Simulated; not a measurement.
Geometry (Å), basis def2-TZVP:
```xyz
6

C      0.06903     0.27169     0.12726
N      0.04339    -1.09812     0.20237
H     -0.95699     0.85663     0.11428
H     -0.45991    -1.45687    -0.63373
H      0.59985     0.68096     1.00764
H      0.60927     0.77769    -0.79306
```

Output of a run of the program:

```
Functional definition: B3LYP
integrals: 0.01 GiB planned
511 factors; their error is unknown
mean field: 0.18 GiB planned
mean field evaluation 1: about -2589.5038 eV, gradient 2.9e1 eV
mean field evaluation 2: about -2583.8926 eV, gradient 5.7e1 eV
mean field evaluation 4: about -2591.4412 eV, gradient 2.4e0 eV
mean field evaluation 8: about -2591.4479 eV, gradient 2.3e-2 eV
mean field -2591.44793168 eV, -95.2339549427 hartree, gradient 4.0e-5 eV, S^2 0.000000; 0 other end points of the search recorded, 0 dependent functions left out
the calculation of the forces begins
reference -2591.44814810 eV, -95.2339628960 hartree; 9, 9 occupied and 77, 77 virtual orbitals, 511 factors
relax step   1: F+E_penalty+E_count = -2591.54506542 eV  Δ(F+E_penalty+E_count) = +0.000e0 eV  max|allowed force component| = 1.523e0 eV/Å  Δτ_max = 0.0000 Å  (24 SCF iters, accepted)
these checks for a lower state are left out or cut short: starts, cluster_reference, orbital_swaps, neighbouring_geometries, increment
integrals: 0.01 GiB planned
511 factors; their error is unknown
mean field: 0.18 GiB planned
mean field evaluation 16: about -2591.4962 eV, gradient 1.3e-2 eV
mean field -2591.49039335 eV, -95.2355153804 hartree, gradient 7.6e-6 eV, S^2 0.000000; 0 other end points of the search recorded, 0 dependent functions left out
the calculation of the forces begins
reference -2591.49060737 eV, -95.2355232454 hartree; 9, 9 occupied and 77, 77 virtual orbitals, 511 factors
relax step   2: F+E_penalty+E_count = -2591.58731398 eV  Δ(F+E_penalty+E_count) = -4.225e-2 eV  max|allowed force component| = 1.004e0 eV/Å  Δτ_max = 0.0227 Å  (31 SCF iters, accepted)
these checks for a lower state are left out or cut short: starts, cluster_reference, orbital_swaps, neighbouring_geometries, increment
integrals: 0.01 GiB planned
511 factors; their error is unknown
mean field: 0.18 GiB planned
mean field -2591.50685114 eV, -95.2361201931 hartree, gradient 7.4e-6 eV, S^2 0.000000; 0 other end points of the search recorded, 0 dependent functions left out
the calculation of the forces begins
reference -2591.50706151 eV, -95.2361279239 hartree; 9, 9 occupied and 77, 77 virtual orbitals, 511 factors
relax step   3: F+E_penalty+E_count = -2591.60373826 eV  Δ(F+E_penalty+E_count) = -1.642e-2 eV  max|allowed force component| = 3.142e-1 eV/Å  Δτ_max = 0.0154 Å  (30 SCF iters, accepted)
these checks for a lower state are left out or cut short: starts, cluster_reference, orbital_swaps, neighbouring_geometries, increment
integrals: 0.01 GiB planned
511 factors; their error is unknown
mean field: 0.18 GiB planned
mean field evaluation 32: about -2591.5052 eV, gradient 1.1e-4 eV
mean field -2591.50515643 eV, -95.2360579137 hartree, gradient 7.4e-6 eV, S^2 0.000000; 0 other end points of the search recorded, 0 dependent functions left out
the calculation of the forces begins
reference -2591.50536522 eV, -95.2360655863 hartree; 9, 9 occupied and 77, 77 virtual orbitals, 511 factors
relax step   4: F+E_penalty+E_count = -2591.60216714 eV  Δ(F+E_penalty+E_count) = +1.571e-3 eV  max|allowed force component| = 2.668e-1 eV/Å  Δτ_max = 0.0237 Å  (30 SCF iters, rejected (line search))
these checks for a lower state are left out or cut short: starts, cluster_reference, orbital_swaps, neighbouring_geometries, increment
integrals: 0.01 GiB planned
511 factors; their error is unknown
mean field: 0.18 GiB planned
mean field -2591.50894460 eV, -95.2361971261 hartree, gradient 7.4e-6 eV, S^2 0.000000; 0 other end points of the search recorded, 0 dependent functions left out
the calculation of the forces begins
reference -2591.50915367 eV, -95.2362048093 hartree; 9, 9 occupied and 77, 77 virtual orbitals, 511 factors
relax step   5: F+E_penalty+E_count = -2591.60583937 eV  Δ(F+E_penalty+E_count) = -2.101e-3 eV  max|allowed force component| = 4.826e-2 eV/Å  Δτ_max = 0.0067 Å  (31 SCF iters, accepted)
these checks for a lower state are left out or cut short: starts, cluster_reference, orbital_swaps, neighbouring_geometries, increment
integrals: 0.01 GiB planned
511 factors; their error is unknown
mean field: 0.18 GiB planned
mean field -2591.50902620 eV, -95.2362001251 hartree, gradient 7.4e-6 eV, S^2 0.000000; 0 other end points of the search recorded, 0 dependent functions left out
the calculation of the forces begins
reference -2591.50923516 eV, -95.2362078043 hartree; 9, 9 occupied and 77, 77 virtual orbitals, 511 factors
relax step   6: F+E_penalty+E_count = -2591.60593939 eV  Δ(F+E_penalty+E_count) = -1.000e-4 eV  max|allowed force component| = 1.243e-2 eV/Å  Δτ_max = 0.0022 Å  (31 SCF iters, accepted)
these checks for a lower state are left out or cut short: starts, cluster_reference, orbital_swaps, neighbouring_geometries, increment
integrals: 0.01 GiB planned
511 factors; their error is unknown
mean field: 0.18 GiB planned
mean field -2591.50902806 eV, -95.2362001932 hartree, gradient 7.4e-6 eV, S^2 0.000000; 0 other end points of the search recorded, 0 dependent functions left out
the calculation of the forces begins
reference -2591.50923703 eV, -95.2362078729 hartree; 9, 9 occupied and 77, 77 virtual orbitals, 511 factors
relax step   7: F+E_penalty+E_count = -2591.60594403 eV  Δ(F+E_penalty+E_count) = -4.642e-6 eV  max|allowed force component| = 2.794e-3 eV/Å  Δτ_max = 0.0006 Å  (31 SCF iters, accepted)
these checks for a lower state are left out or cut short: starts, cluster_reference, orbital_swaps, neighbouring_geometries, increment
integrals: 0.01 GiB planned
511 factors; their error is unknown
mean field: 0.18 GiB planned
mean field -2591.50902894 eV, -95.2362002256 hartree, gradient 7.4e-6 eV, S^2 0.000000; 0 other end points of the search recorded, 0 dependent functions left out
the calculation of the forces begins
reference -2591.50923791 eV, -95.2362079052 hartree; 9, 9 occupied and 77, 77 virtual orbitals, 511 factors
relax step   8: F+E_penalty+E_count = -2591.60594435 eV  Δ(F+E_penalty+E_count) = -3.143e-7 eV  max|allowed force component| = 3.677e-5 eV/Å  Δτ_max = 0.0001 Å  (32 SCF iters, accepted)
integrals: 0.01 GiB planned
511 factors; their error is unknown
mean field: 0.18 GiB planned
mean field evaluation 64: about -2591.5157 eV, gradient 3.3e-1 eV
mean field -2591.50902894 eV, -95.2362002256 hartree, gradient 7.4e-6 eV, S^2 0.000000; 1 other end points of the search recorded, 0 dependent functions left out
the calculation of the forces begins
reference -2591.50923791 eV, -95.2362079052 hartree; 9, 9 occupied and 77, 77 virtual orbitals, 511 factors
Total energy: -2591.60615332 eV, -95.2397694807 hartree
Atom 0 at     0.062652     0.288500     0.114930 Å, force     0.000018    -0.000036     0.000028 eV/Å
Atom 1 at     0.038663    -1.129504     0.197363 Å, force     0.000019     0.000005     0.000031 eV/Å
Atom 2 at    -0.928253     0.854380     0.119920 Å, force    -0.000024     0.000037    -0.000006 eV/Å
Atom 3 at    -0.461343    -1.463144    -0.636287 Å, force    -0.000009    -0.000012    -0.000016 eV/Å
Atom 4 at     0.593350     0.704674     0.994338 Å, force    -0.000011    -0.000024    -0.000016 eV/Å
Atom 5 at     0.599582     0.777062    -0.765496 Å, force     0.000007     0.000031    -0.000022 eV/Å
Dipole moment:    -0.087696     0.446475    -0.190311 e Å
```

**Question.** Write an input that produces this run.

**Answer.** Several could match; the one computed here: 
Input:
```yaml
crystal:
  periodic: [false, false, false]
  atoms:
    - {symbol: C, position_ang: [0.06902994, 0.27168550, 0.12726428]}
    - {symbol: N, position_ang: [0.04339400, -1.09811878, 0.20236857]}
    - {symbol: H, position_ang: [-0.95698731, 0.85662829, 0.11428026]}
    - {symbol: H, position_ang: [-0.45990752, -1.45687347, -0.63372602]}
    - {symbol: H, position_ang: [0.59984770, 0.68095632, 1.00763949]}
    - {symbol: H, position_ang: [0.60927475, 0.77769084, -0.79305766]}
basis:
  gaussian:
    orbitals: def2-TZVP
hamiltonian:
  xc: b3lyp
  dispersion: d3bj
total_charge: -1
relax: {f_tol: 0.002, max_steps: 150}
```
